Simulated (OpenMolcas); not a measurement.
**[PH2]− (phosphanide), step by step**

Wanted: the energy (HF/6-31G), then the energy (FCI/6-31G), then the excited states of [PH2]− (phosphanide). 

The results are computed with OpenMolcas 26.06.

1 further run of the same task is left out (set aside as unsound or not needed).

### Step 1. The structure to begin with

[PH2]− has 3 atoms, charge -1, and is taken as a singlet. As SMILES, `[PH2-]`. The coordinates come from a GFN2-xTB relaxation.

Bond lengths: P1–H2 1.345 Å, P1–H3 1.345 Å. Angles: H2–P1–H3 91.0°.

### Step 2. A single-point energy at HF/6-31G (run 1)

The input, step1.input:

```
&GATEWAY
  BasLib=$CurrDir
  BasisSet
  P.6-31G....
  P1 0.498920 -0.293580 0.245050 angstrom
  End of Basis
  BasisSet
  H.6-31G....
  H2 0.105590 0.990220 0.165130 angstrom
  H3 -0.604500 -0.696650 -0.410180 angstrom
  End of Basis

&SEWARD

&SCF
  Charge=-1
  PrOrbitals=1 1
```

The basis set 6-31G is read from a file made from the Basis Set Exchange's data (not shown).

The run is started by

```console
export MOLCAS_MEM=1860
pymolcas step1.input > step1.log
```

The program printed:

```text
--- Start Module: gateway ---
[...]
--- Stop Module: gateway /rc=_RC_ALL_IS_WELL_ ---
--- Start Module: seward ---
[...]
      Basis functions           17
--- Stop Module: seward /rc=_RC_ALL_IS_WELL_ ---
--- Start Module: scf ---
[...]
       Convergence after  10 Iterations
[...]
::    Total SCF energy                               -341.7976886128
[...]
      Total spin, S                                     0.0000000000
[...]
      Total electronic charge=   18.000000
      Total            charge=   -1.000000
[...]
      Dipole Moment (debye):
      Origin of the operator (angstrom)=    0.4532   -0.2667    0.2226
                   X= -8.9934E-01               Y=  5.2930E-01               Z= -4.4171E-01           Total=  1.1332E+00
      Center of Charge (angstrom)
[...]
--- Stop Module: scf /rc=_RC_ALL_IS_WELL_ ---
[...]
```

It took 1.5 s on 1 thread of Arm Neoverse V2, shared host; peak memory 0.37 GiB.

### Step 3. A single-point energy at FCI/6-31G (run 2)

The input, step2.inp:

```
* H2P full CI

&GATEWAY
  BasLib = $CurrDir
  BasisSet
  P.6-31G....
  P1 0.498920 -0.293580 0.245050 angstrom
  End of Basis
  BasisSet
  H.6-31G....
  H2 0.105590 0.990220 0.165130 angstrom
  H3 -0.604500 -0.696650 -0.410180 angstrom
  End of Basis

&SEWARD

&RASSCF
  FileOrb = $CurrDir/step1.ScfOrb
  Spin = 1
  Nactel = 8 0 0
  Inactive = 5
  Ras2 = 12
  CIRoot = 3 3 1
  OrbListing = Nothing
  CIOnly
```

The basis set 6-31G is read from a file made from the Basis Set Exchange's data (not shown).

The run is started by

```console
export MOLCAS_MEM=1860
pymolcas step2.inp > step2.log
```

The program printed:

```text
--- Start Module: gateway ---
[...]
--- Stop Module: gateway /rc=_RC_ALL_IS_WELL_ ---
--- Start Module: seward ---
[...]
      Basis functions           17
--- Stop Module: seward /rc=_RC_ALL_IS_WELL_ ---
--- Start Module: rasscf ---
[...]
      Number of active orbitals                 12
[...]
      Spin quantum number                      0.0
[...]
      Active orbitals                           12
[...]
      Number of CSFs                         70785
[...]
      Number of root(s) required                 3
[...]
      printout of CI-coefficients larger than  0.05 for root  1
      energy=    -341.870352
      conf/sym  111111111111     Coeff  Weight
             1  222200000000  -0.97367 0.94804
            10  220220000000   0.06371 0.00406
            25  2ud2ud000000   0.05888 0.00347
          1375  222000000200   0.05346 0.00286
[...]
      Natural orbitals and occupation numbers for root  1
      sym 1:   1.984651   1.967263   1.965864   1.976800   0.032640   0.024390   0.007724   0.006577   0.013619   0.016191
               0.001826   0.002456
      Natural orbitals and occupation numbers for root  2
      sym 1:   1.980855   1.974794   1.974309   0.994933   0.996365   0.029652   0.005293   0.014396   0.014093   0.007430
               0.005768   0.002114
      Natural orbitals and occupation numbers for root  3
      sym 1:   1.984825   1.957548   1.960407   0.996039   0.057203   0.988633   0.008940   0.010510   0.018833   0.007963
               0.002561   0.006538
[...]
::    RASSCF root number  1 Total energy:   -341.87035167
::    RASSCF root number  2 Total energy:   -341.67735133
::    RASSCF root number  3 Total energy:   -341.59592674
[...]
      Total electronic charge=   18.000000
      Total            charge=   -1.000000
[...]
      Dipole Moment (debye):
      Origin of the operator (angstrom)=    0.4532   -0.2667    0.2226
                   X= -3.9007E-01               Y=  2.2971E-01               Z= -1.9157E-01           Total=  4.9154E-01
      Center of Charge (angstrom)
[...]
--- Stop Module: rasscf /rc=_RC_ALL_IS_WELL_ ---
[...]
```

It took 6.6 s on 1 thread of Arm Neoverse V2, shared host; peak memory 0.37 GiB.

The roots found:

| excited state | energy (eV) |
| --- | --- |
| 1 | 5.252 |
| 2 | 7.467 |

### Step 4. The excited states at FCI/6-31G (run 3)

The input, step3.inp:

```
* H2P full CI
>>> EXPORT MOLCAS_PRINT=2

&GATEWAY
  BasLib=$CurrDir
  BasisSet
  P.6-31G....
  P1 0.498920 -0.293580 0.245050 angstrom
  End of Basis
  BasisSet
  H.6-31G....
  H2 0.105590 0.990220 0.165130 angstrom
  H3 -0.604500 -0.696650 -0.410180 angstrom
  End of Basis

&SEWARD

&RASSCF
  FileOrb=$CurrDir/step1.ScfOrb
  Spin=1
  Nactel=8 0 0
  Inactive=5
  Ras2=12
  CIRoot=4 4 1
  OrbListing=Nothing
  CIOnly

&RASSI
  NrOfJobIphs=1 all
```

The basis set 6-31G is read from a file made from the Basis Set Exchange's data (not shown).

The run is started by

```console
export MOLCAS_MEM=1860
pymolcas step3.inp > step3.log
```

The program printed, shortened:

```text
--- Start Module: gateway ---
[...]
      Basis functions           17
[...]
      Number of active orbitals                 12
[...]
      Spin quantum number                      0.0
[...]
      Active orbitals                           12
[...]
      Number of CSFs                         70785
[...]
      Number of root(s) required                 4
[...]
      printout of CI-coefficients larger than  0.05 for root  1
      energy=    -341.870352
      conf/sym  111111111111     Coeff  Weight
             1  222200000000  -0.97367 0.94804
            10  220220000000   0.06371 0.00406
            25  2ud2ud000000   0.05888 0.00347
          1375  222000000200   0.05346 0.00286
[...]
      Natural orbitals and occupation numbers for root  1
      sym 1:   1.984651   1.967263   1.965864   1.976800   0.032640   0.024390   0.007724   0.006577   0.013619   0.016191
               0.001826   0.002456
      Natural orbitals and occupation numbers for root  2
      sym 1:   1.980855   1.974794   1.974309   0.994933   0.996365   0.029652   0.005293   0.014396   0.014093   0.007430
               0.005768   0.002114
      Natural orbitals and occupation numbers for root  3
      sym 1:   1.984825   1.957548   1.960407   0.996039   0.057203   0.988633   0.008940   0.010510   0.018833   0.007963
               0.002561   0.006538
      Natural orbitals and occupation numbers for root  4
      sym 1:   1.973624   1.930479   1.037016   1.964383   0.969865   0.063109   0.010348   0.016025   0.006877   0.018402
               0.005576   0.004295
[...]
::    RASSCF root number  1 Total energy:   -341.87035167
::    RASSCF root number  2 Total energy:   -341.67735133
[...]
::    RASSI State    1     Total energy:    -341.87035167402871
::    RASSI State    2     Total energy:    -341.67735133459672
::    RASSI State    3     Total energy:    -341.59592674200337
::    RASSI State    4     Total energy:    -341.54349128349673
[...]
  SPIN-FREE ENERGIES:
  (Shifted by EMIN (a.u.) =       -341.8703516740)
 SF State       Relative EMIN(au)   Rel lowest level(eV)    D:o, cm**(-1)
     1             0.0000000000        0.0000000000              0.0000
     2             0.1930003394        5.2518067819          42358.6783
     3             0.2744249320        7.4674828209          60229.3108
     4             0.3268603905        8.8943243353          71737.5637
[...]
--- Stop Module: rassi /rc=_RC_ALL_IS_WELL_ ---
[...]
```

Wall time 36 s (1 thread of Arm Neoverse V2, shared host); peak memory 0.37 GiB.

The roots found:

| excited state | energy (eV) | strength |
| --- | --- | --- |
| 1 | 5.252 | 0.0000 |
| 2 | 7.467 | 0.0168 |
| 3 | 8.894 | 0.3888 |

### Step 5. Summary of results

| quantity | value |
| --- | --- |
| run 1, HF/6-31G: total energy | -341.79769 Eh |
| run 1, HF/6-31G: HOMO energy | -0.64 eV |
| run 1, HF/6-31G: LUMO energy | 11.62 eV |
| run 1, HF/6-31G: HOMO–LUMO gap (to an unbound level, set by the basis) | 12.26 eV |
| run 2, FCI/6-31G: total energy | -341.87035 Eh |
| run 2, FCI/6-31G: lowest excitation energy within this active space | 5.25 eV |

**Reading.** For an anion, states without diffuse functions may be basis-held continuum. Mulliken charges (run 2, FCI/6-31G) run from -0.67 on P1 to -0.17 on H2. The brightest of the 3 transitions from the ground state lies at 8.89 eV (139 nm, f = 0.389); the lowest, at 5.25 eV, has f = 0.000.
